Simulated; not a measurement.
PbI2 (CdI2 type, space group No. 164), PBE+D3(BJ) (plane waves, PAW), all energies at zero smearing, with the estimated change up to a 700 eV cutoff added, with one set of potentials and settings (totals compare only within such a set). Cell of 3 atoms (1 Pb, 2 I): -26935.103 eV.

| element | reference phase | E (eV/atom) |
|---|---|---|
| Pb | Fm-3m, 1 atoms in the cell | -11906.8168 |
| I | Cmce, 4 atoms in the cell | -7513.2016 |

Formation energy per atom, worked out: (-26935.103 − 1×(-11906.8168) − 2×(-7513.2016))/3 = -0.628 eV/atom (-61 kJ per mol of atoms), at 0 K, without zero-point energy or fitted corrections.

Measured, for comparison: ΔH_f (eV/atom) -0.61 [room temperature; 298 K; as given in McBride, Gordon, Reno, NASA TM-4513 (1993)] against -0.63. The calculation is for a static lattice.

Space group P-3m1 (CdI2 type). The cell was relaxed with PBE+D3(BJ) under the symmetry of its start; of distortions, only those at the zone centre were tested. The references are the lowest solids computed at this level, not always the standard phases. Scalar-relativistic: spin–orbit coupling is off unless named, which matters more the heavier the elements.

Potentials: the later of the program's two PAW sets.
